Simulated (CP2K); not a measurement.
# C3H7 (methylethyl) at PM3

What is the vertical electron affinity of C3H7 (methylethyl) at PM3? 

The results are computed with CP2K 2026.2.

5 further runs of the same task are left out: 5 set aside as unsound or not needed.

**1. The system as given**

C3H7: 10 atoms, total charge 0, spin state doublet. SMILES: `C[CH]C`. Geometry: relaxed at PBE0-D4/def2-TZVP.

Bond lengths: C1–C2 1.481 Å, C2–C3 1.481 Å, C1–H4 1.096 Å, C1–H5 1.092 Å, C1–H6 1.102 Å, C2–H7 1.084 Å, C3–H8 1.096 Å, C3–H9 1.092 Å, C3–H10 1.102 Å. Some angles: C1–C2–C3 120.7°, C1–C2–H7 119.0°, C3–C2–H7 119.0°, C2–C1–H4 111.4°, C2–C1–H5 112.2°, C2–C1–H6 111.9°, C2–C3–H8 111.4°, C2–C3–H9 112.2°, C2–C3–H10 111.9°, H4–C1–H5 108.1°.

**2. A single-point energy at PM3**

The input, molecule.xyz:

```xyz
10

C     -0.670800     0.774700    -0.789100
C      0.422000    -0.150000    -0.409900
C      0.462500    -0.759500     0.939200
H     -1.652400     0.364700    -0.523700
H     -0.672300     0.993600    -1.858600
H     -0.593400     1.739600    -0.262500
H      1.301400    -0.211400    -1.041000
H     -0.510700    -1.180900     1.217600
H      1.208800    -1.552900     1.010400
H      0.704900    -0.018000     1.717600
```

The input, calc.inp:

```
&global
  project calc
  run_type ENERGY
  print_level MEDIUM
&end
&force_eval
  method QUICKSTEP
  &dft
    charge 0
    multiplicity 2
    lsd T
    ! Quickstep
    &qs
      method PM3
      eps_default 1.0E-10
      &se
        &coulomb
          cutoff [angstrom] 50
          rc_range [angstrom] 0
        &end
        &exchange
          cutoff [angstrom] 50
          rc_range [angstrom] 0
        &end
      &end
    &end
    ! isolated system
    &poisson
      periodic NONE
      poisson_solver ANALYTIC
    &end
    &scf
      scf_guess ATOMIC
      eps_scf 1.0E-07
      max_scf 40
      &ot ON
        minimizer CG
        preconditioner FULL_ALL
      &end
      &outer_scf
        eps_scf 1.0E-07
        max_scf 10
      &end
    &end
    &print
      &moments
        periodic F
        reference COM
        max_moment 1
      &end
      &mo_cubes
        nlumo 5
        nhomo -1
        write_cube F
      &end
      &hirshfeld OFF
      &end
    &end
  &end
  ! structure
  &subsys
    ! vacuum box
    &cell
      abc [angstrom] 11 11.3 11.6
      periodic NONE
    &end
    &topology
      coord_file_name molecule.xyz
      coord_file_format XYZ
      &center_coordinates
      &end
    &end
  &end
&end
```

Launch:

```
OMP_NUM_THREADS=1 cp2k.psmp -i calc.inp > calc.out 2>&1
```

Output:

```text
CP2K| version string:                                       CP2K version 2026.2
 CP2K| Input file name                                                  calc.inp

 GLOBAL| Basis set file name                                           BASIS_SET
 GLOBAL| Potential file name                                           POTENTIAL
 GLOBAL| Coordinate file name                                       molecule.xyz
 GLOBAL| Method name                                                        CP2K
 GLOBAL| Project name                                                       calc
 GLOBAL| Run type                                                         ENERGY
 GLOBAL| FFT library                                                       FFTW3
 GLOBAL| Diagonalization library                                       ScaLAPACK
 GLOBAL| Global print level                                               MEDIUM
 GLOBAL| Total number of message passing processes                             1
 GLOBAL| Number of threads for this process                                    1
 GLOBAL| CPU model name                                                  UNKNOWN

 CELL| Volume [angstrom^3]:                                          1441.880000
 CELL| Vector a [angstrom]:      11.000     0.000     0.000   |a| =    11.000000
 CELL| Vector b [angstrom]:       0.000    11.300     0.000   |b| =    11.300000
 CELL| Vector c [angstrom]:       0.000     0.000    11.600   |c| =    11.600000
 CELL| Angle (b,c), alpha [degree]:                                    90.000000
 CELL| Angle (a,c), beta  [degree]:                                    90.000000
 CELL| Angle (a,b), gamma [degree]:                                    90.000000
 CELL| Numerically orthorhombic:                                             YES
 CELL| Periodicity                                                          NONE

 GENERATE|  Preliminary Number of Bonds generated:                             0
 GENERATE|  Achieved consistency in connectivity generation.

                                   2008 - 2015

 SEMIEMPIRICAL|                             Coulomb Integral cutoff/taper values
 SEMIEMPIRICAL| Cutoff [a.u.]                                             94.486
 SEMIEMPIRICAL| Taper  [a.u.]                                             94.486
 SEMIEMPIRICAL| Range  [a.u.]                                              0.000

 SEMIEMPIRICAL|                            Exchange Integral cutoff/taper values
 SEMIEMPIRICAL| Cutoff [a.u.]                                             94.486
 SEMIEMPIRICAL| Taper  [a.u.]                                             94.486
 SEMIEMPIRICAL| Range  [a.u.]                                              0.000

 ATOMIC KIND INFORMATION

  1. Atomic kind: C                                     Number of atoms:       3

     Orbital Basis Set                                             Carbon_STO-6G

       Number of orbital shell sets:                                           2
       Number of orbital shells:                                               2
       Number of primitive Cartesian functions:                               12
       Number of Cartesian basis functions:                                    4
       Number of spherical basis functions:                                    4
       Norm type:                                                              2

     AE Potential information for                                         Carbon
       Gaussian exponent of the core charge distribution:               3.373250
       Electronic configuration (s p d ...):                       2   2   0   0

  2. Atomic kind: H                                     Number of atoms:       7

     Orbital Basis Set                                           Hydrogen_STO-6G

       Number of orbital shell sets:                                           1
       Number of orbital shells:                                               1
       Number of primitive Cartesian functions:                                6
       Number of Cartesian basis functions:                                    1
       Number of spherical basis functions:                                    1
       Norm type:                                                              2

     AE Potential information for                                       Hydrogen
       Gaussian exponent of the core charge distribution:              12.500000
       Electronic configuration (s p d ...):                       1   0   0   0

 MOLECULE KIND INFORMATION

 All atoms are their own molecule, skipping detailed information

 TOTAL NUMBERS AND MAXIMUM NUMBERS

  Total number of            - Atomic kinds:                                   2
                             - Atoms:                                         10
                             - Shell sets:                                    13
                             - Shells:                                        13
                             - Primitive Cartesian functions:                 78
                             - Cartesian basis functions:                     19
                             - Spherical basis functions:                     19

  Maximum angular momentum of the orbital basis functions:                     1

 MODULE QUICKSTEP: ATOMIC COORDINATES IN ANGSTROM

   Atom Kind Element         X             Y             Z       Z(eff)     Mass
      1    1 C     6      5.004700      6.331350      5.081400   4.0000  12.0107
      2    1 C     6      6.097500      5.406650      5.460600   4.0000  12.0107
      3    1 C     6      6.138000      4.797150      6.809700   4.0000  12.0107
      4    2 H     1      4.023100      5.921350      5.346800   1.0000   1.0079
      5    2 H     1      5.003200      6.550250      4.011900   1.0000   1.0079
      6    2 H     1      5.082100      7.296250      5.608000   1.0000   1.0079
      7    2 H     1      6.976900      5.345250      4.829500   1.0000   1.0079
      8    2 H     1      5.164800      4.375750      7.088100   1.0000   1.0079
      9    2 H     1      6.884300      4.003750      6.880900   1.0000   1.0079
     10    2 H     1      6.380400      5.538650      7.588100   1.0000   1.0079

 SCF PARAMETERS         Density guess:                                    ATOMIC
                        --------------------------------------------------------
                        max_scf:                                              40
                        max_scf_history:                                       0
                        max_diis:                                              4
                        --------------------------------------------------------
                        eps_scf:                                        1.00E-07
                        eps_scf_history:                                0.00E+00
                        eps_diis:                                       0.00E+00
                        eps_eigval:                                     1.00E-05
                        --------------------------------------------------------
                        level_shift [a.u.]:                             0.000000
                        --------------------------------------------------------
                        Outer loop SCF in use
                        No variables optimised in outer loop
                        eps_scf                                         1.00E-07
                        max_scf                                               10
                        No outer loop optimization
                        step_size                                       5.00E-01

 PW_GRID| Information for grid number                                          1
 PW_GRID| Cutoff [a.u.]                                                      1.0
 PW_GRID| spherical cutoff:                                                   NO
 PW_GRID|   Bounds   1             -4       4                Points:           9
 PW_GRID|   Bounds   2             -4       4                Points:           9
 PW_GRID|   Bounds   3             -4       4                Points:           9
 PW_GRID| Volume element (a.u.^3)   13.35         Volume (a.u.^3)      9730.2887
 PW_GRID| Grid span                                                    FULLSPACE

 POISSON| Solver                                                        ANALYTIC
 POISSON| Periodicity                                                       NONE

 Extrapolation method: initial_guess

 Spin 1

 Number of electrons:                                                         10
 Number of occupied orbitals:                                                 10
 Number of molecular orbitals:                                                10

 Spin 2

 Number of electrons:                                                          9
 Number of occupied orbitals:                                                  9
 Number of molecular orbitals:                                                 9

 Number of orbital functions:                                                 19
 Number of independent orbital functions:                                     19

 SCF WAVEFUNCTION OPTIMIZATION

  ----------------------------------- OT ---------------------------------------
  Minimizer      : CG                  : conjugate gradient
  Preconditioner : FULL_ALL            : diagonalization, state selective
  Precond_solver : DEFAULT
  Line search    : 2PNT                : 2 energies, one gradient
  stepsize       :    0.15000000                  energy_gap     :    0.08000000
  eps_taylor     :   0.10000E-15                  max_taylor     :             4
  ----------------------------------- OT ---------------------------------------

  Step     Update method      Time    Convergence         Total energy    Change
  ------------------------------------------------------------------------------
     1 OT CG       0.15E+00    0.0     0.25528558       -12.5221641262 -1.25E+01
     - OT LS       0.14E+00    0.0                      -14.1623874819
     2 OT CG       0.14E+00    0.0     0.21140751       -14.2057603066 -1.68E+00
     - OT LS       0.10E+00    0.0                      -14.8125947860
     3 OT CG       0.10E+00    0.0     0.21585413       -14.9405573989 -7.35E-01
     - OT LS       0.13E+00    0.0                      -15.9457648496
     4 OT CG       0.13E+00    0.0     0.14577570       -15.9197105223 -9.79E-01
     - OT LS       0.13E+00    0.0                      -16.3132057219
     5 OT CG       0.13E+00    0.0     0.12690431       -16.3082822468 -3.89E-01
     - OT LS       0.11E+00    0.0                      -16.5850255481
[... 65 lines of this table left out ...]
     - OT LS       0.15E+00    0.0                      -17.0193079640
    39 OT CG       0.15E+00    0.0     0.00047109       -17.0193108176 -7.00E-06
     - OT LS       0.17E+00    0.0                      -17.0193176708
    40 OT CG       0.17E+00    0.0     0.00037891       -17.0193178011 -6.98E-06

  Leaving inner SCF loop after reaching    40 steps.

  Core-core repulsion energy [eV]:                           1011.36813994763622
  Core Hamiltonian energy [eV]:                              -672.71665657571145
  Two-electron integral energy [eV]:                        -1603.54134607124342
  Electronic energy [eV]:                                   -1474.48732961133328

  Total energy [eV]:                                         -463.11918966369700

  Atomic reference energy [eV]:                               463.24996621952204
  Heat of formation [kcal/mol]:                                 3.01577925983333

  outer SCF iter =    1 RMS gradient =   0.38E-03 energy =        -17.0193178011

  ----------------------------------- OT ---------------------------------------
  Minimizer      : CG                  : conjugate gradient
  Preconditioner : FULL_ALL            : diagonalization, state selective
  Precond_solver : DEFAULT
  Line search    : 2PNT                : 2 energies, one gradient
  stepsize       :    0.15000000                  energy_gap     :    0.08000000
  eps_taylor     :   0.10000E-15                  max_taylor     :             4
  ----------------------------------- OT ---------------------------------------

  Step     Update method      Time    Convergence         Total energy    Change
  ------------------------------------------------------------------------------
     1 OT CG       0.15E+00    0.0     0.00037947       -17.0193230503 -5.25E-06
     - OT LS       0.60E+00    0.0                      -17.0193301059
     2 OT CG       0.60E+00    0.0     0.00010959       -17.0193423693 -1.93E-05
     - OT LS       0.10E+01    0.0                      -17.0193442161
     3 OT CG       0.10E+01    0.0     0.00002870       -17.0193446113 -2.24E-06
     - OT LS       0.11E+01    0.0                      -17.0193447751
     4 OT CG       0.11E+01    0.0     0.00000935       -17.0193447758 -1.65E-07
     - OT LS       0.10E+01    0.0                      -17.0193447915
     5 OT CG       0.10E+01    0.0     0.00000270       -17.0193447916 -1.58E-08
     - OT LS       0.10E+01    0.0                      -17.0193447929
     6 OT CG       0.10E+01    0.0     0.00000101       -17.0193447929 -1.31E-09
     - OT LS       0.88E+00    0.0                      -17.0193447931
     7 OT CG       0.88E+00    0.0     0.00000028       -17.0193447931 -1.61E-10
     - OT LS       0.95E+00    0.0                      -17.0193447931
     8 OT CG       0.95E+00    0.0     0.00000008       -17.0193447931 -1.38E-11

  *** SCF run converged in     8 steps ***

  Core-core repulsion energy [eV]:                           1011.36813994763622
  Core Hamiltonian energy [eV]:                              -672.79272717605932
  Two-electron integral energy [eV]:                        -1603.39067384858981
  Electronic energy [eV]:                                   -1474.48806410035422

  Total energy [eV]:                                         -463.11992415271794

  Atomic reference energy [eV]:                               463.24996621952204
  Heat of formation [kcal/mol]:                                 2.99884153929169

  outer SCF iter =    2 RMS gradient =   0.79E-07 energy =        -17.0193447931
  outer SCF loop converged in   2 iterations or   94 steps

 POPULATION ANALYSIS

 # Atom  Element  Kind  Atomic population (alpha,beta)   Net charge  Spin moment
      1     C        1           1.972913     2.094907    -0.067820    -0.121994
      2     C        1           2.664081     1.548926    -0.213008     1.115155
      3     C        1           1.972912     2.094915    -0.067827    -0.122003
      4     H        2           0.493898     0.463638     0.042464     0.030259
      5     H        2           0.486019     0.473836     0.040146     0.012183
      6     H        2           0.508011     0.449438     0.042552     0.058573
      7     H        2           0.414226     0.487419     0.098354    -0.073193
      8     H        2           0.493903     0.463641     0.042456     0.030262
      9     H        2           0.486014     0.473836     0.040151     0.012178
     10     H        2           0.508024     0.449444     0.042533     0.058580
 # Total charge and spin        10.000000     9.000000     0.000000

 SE_DIPOLE| Dipole type                                             non-periodic
 SE_DIPOLE| Moment [a.u.]           0.01076218      -0.09649577      -0.09269430
 SE_DIPOLE| Moment [Debye]          0.02735472      -0.24526775      -0.23560538
 SE_DIPOLE| Derivative [a.u.]       0.00000000       0.00000000       0.00000000

 *** WARNING in qs_scf_post_se.F:140 :: Printing of MO cube files not ***
 *** implemented for Semi-Empirical method.                           ***

 ENERGY| Total FORCE_EVAL ( QS ) energy [hartree]            -17.019344793121725

 MEMORY| Estimated peak process memory [MiB]                                 139

 -------------------------------------------------------------------------------
 ----                             MULTIGRID INFO                            ----
 -------------------------------------------------------------------------------
 total grid count     :           342              cutoff [a.u.]            1.00

 -------------------------------------------------------------------------------
 -                                                                             -
 -                                T I M I N G                                  -
 -                                                                             -
 -------------------------------------------------------------------------------
 SUBROUTINE                       CALLS  ASD         SELF TIME        TOTAL TIME
                                MAXIMUM       AVERAGE  MAXIMUM  AVERAGE  MAXIMUM
 CP2K                                 1  1.0    0.003    0.003    0.978    0.978
 qs_energies                          1  2.0    0.000    0.000    0.971    0.971
 scf_env_do_scf                       1  3.0    0.000    0.000    0.967    0.967
 scf_env_do_scf_inner_loop           94  4.0    0.004    0.004    0.949    0.949
 qs_scf_new_mos                      94  5.0    0.000    0.000    0.861    0.861
 qs_scf_loop_do_ot                   94  6.0    0.001    0.001    0.860    0.860
 ot_scf_mini                         94  7.0    0.001    0.001    0.800    0.800
 dbcsr_multiply_generic            2628 10.0    0.045    0.045    0.742    0.742
 ot_mini                             94  8.0    0.000    0.000    0.420    0.420
 qs_ot_get_derivative                96  9.0    0.000    0.000    0.345    0.345
 make_m2s                          5256 11.0    0.021    0.021    0.306    0.306
 qs_ot_get_p                        192  8.0    0.001    0.001    0.272    0.272
 qs_ot_get_derivative_diag           78 10.0    0.001    0.001    0.224    0.224
 multiply_cannon                   2628 11.0    0.126    0.126    0.209    0.209
 make_images                       5256 12.0    0.060    0.060    0.164    0.164
 -------------------------------------------------------------------------------

 -------------------------------------------------------------------------------
```

Wall time 1.2 s (1 thread of Arm Neoverse V1, shared host).

(Part 1 of 2 ends here.)
